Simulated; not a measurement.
Species: C$_{2}$H$_{2}$O, charge 0, singlet. C2H2O (SMILES C=C=O).
B3LYP-D3(BJ)/def2-TZVP minimum from the program:
```xyz
5

C      0.0091     0.0017    -1.2056
C     -0.0008    -0.0001     0.1027
H      0.0282     0.9401    -1.7377
H     -0.0018    -0.9351    -1.7406
O     -0.0096    -0.0018     1.2620
```
Charge 0, spin multiplicity 1.

Total energies in hartree. Open shells are spin-unrestricted; no spin-orbit coupling. Cores are frozen in correlated methods. No relativity. For partners of very few electrons the exact lower level stands in for a higher one.

| species | HF/cc-pVTZ | CCSD(T)/cc-pVTZ | HF/cc-pVQZ | CCSD(T)/cc-pVQZ | CCSD(T)/cc-pVDZ | CCSDT(Q)/cc-pVDZ |
|---|---|---|---|---|---|---|
| 1: C2H2O (SMILES O=C=C) | -151.78469 | -152.35813 | -151.79577 | -152.40356 | -152.20848 | -152.21075 |
| 2: C (triplet) | -37.69157 | -37.78076 | -37.69331 | -37.78654 | -37.76038 | -37.76071 |
| 3: H (doublet) | -0.49981 | -0.49981 | -0.49995 | -0.49995 | -0.49928 | -0.49928 |
| 4: O (triplet) | -74.81176 | -74.97396 | -74.81729 | -74.99357 | -74.90995 | -74.91013 |

Question: Work out the enthalpy of formation at 298 K (by atomisation, with harmonic B3LYP-D3(BJ) thermal terms and the atoms' measured values of the G2/97 table; no spin-orbit terms) in kJ/mol: take Hartree-Fock from cc-pVQZ, extrapolate the CCSD(T) correlation energy as X^-3 (X = 3, 4), and add CCSDT(Q) - CCSD(T) in cc-pVDZ. The further terms named in the bracket sum to +0.83066 hartree. 1 hartree = 2625.5 kJ/mol.

Answer: 
Species 1: correlation (64·(-0.60779) - 27·(-0.57344))/37 = -0.63286; step -0.00227; E1 = -151.79577 + (-0.63286) + (-0.00227) = -152.43090
Species 2: correlation (64·(-0.09323) - 27·(-0.08919))/37 = -0.09618; step -0.00033; E2 = -37.69331 + (-0.09618) + (-0.00033) = -37.78982
Species 3: correlation (64·(0.00000) - 27·(0.00000))/37 = 0.00000; step +0.00000; E3 = -0.49995 + (0.00000) + (+0.00000) = -0.49995
Species 4: correlation (64·(-0.17628) - 27·(-0.16220))/37 = -0.18655; step -0.00018; E4 = -74.81729 + (-0.18655) + (-0.00018) = -75.00402
+1·E1 -2·E2 -2·E3 -1·E4 +0.83066 = -0.01668 hartree = -43.8 kJ/mol. Measured: -11.6 kcal/mol, -48.6 kJ/mol (Active Thermochemical Tables 1.112 (ions: stationary electron), as tabulated in the package chemicals); atomic spin-orbit terms, which the calculations lack, would raise the computed values. The composite differs from it by +4.8 kJ/mol; core, relativistic and spin-orbit terms are not in it.
